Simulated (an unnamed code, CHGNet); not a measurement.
Elastic constant C12 (GPa) of 25 elemental solids other than molecular ones, computed with the machine-learned potential CHGNet-r²SCAN (trained on r²SCAN data) and with PBE in the unnamed code (plane waves, PAW). The set holds measured phases with no doubt noted on the run or the magnetic state but for the caveats below. 6 more of the class have both values but aren't in it, for one of these reasons: built or high-temperature cells, doubts on the run or the magnetic state, unlike cells, values of zero, layered or molecular crystals. Solids without a value at one level (not run, failed, or a magnetic order lost), or held back for tests, aren't counted.

All rows, in order of the shift (worked out from unrounded values):

```csv
solid,CHGNet-r²SCAN,PBE,shift (%)
hcp Be,66.8,21.2,-68
diamond,331,125,-62
hcp Cd,79.6,38.4,-52
hcp Os,443,220,-50
bcc K,5.85,3.42,-42
fcc Ir,366,229,-37
hcp Ti,126,82.7,-34
fcc Ni,210,157,-26
hcp Co,225,169,-25
fcc Sr,12.5,9.82,-22
fcc Ag,103,81.0,-22
hcp Zr,82.6,65.0,-21
diamond-structure Si,71.2,56.7,-20
hcp Sc,46.4,37.7,-18.7
fcc Cu,145,123,-15.2
α-phase Ga,30.7,26.3,-14.3
hcp Mg,26.4,24.2,-8.4
fcc Ca,16.2,14.9,-8.4
hcp Tl,22.7,24.4,+7.3
bcc Na,6.67,7.22,+8.2
fcc Al,56.9,64.6,+13.5
fcc Pb,29.7,35.7,+20
hcp Y,19.5,25.0,+29
white tin (β-Sn),42.6,55.7,+31
bcc Li,7.40,13.1,+77
```

The shift from CHGNet-r²SCAN to PBE has a median of -20 %, and eight in ten lie between -51 % and +25 %; PBE is the larger in 7 of 25. Each level is at its own cell, so the shift holds the change of volume too.

The unnamed code's runs of these crystals have no spin polarisation, but for hcp Co, fcc Ni.

Density-functional runs with spin start from parallel moments for hcp Co, parallel moments for fcc Ni.

Spin–orbit coupling is left out, also for the solids with elements from indium on (hcp Os, white tin (β-Sn), hcp Tl, fcc Ir, fcc Pb); its size isn't shown.

Each level is taken at its own relaxed cell. The unnamed code's density-functional and Hartree–Fock values are scalar-relativistic unless marked +SOC, with PAW data made under PBE.

The unnamed code is a first-principles code.
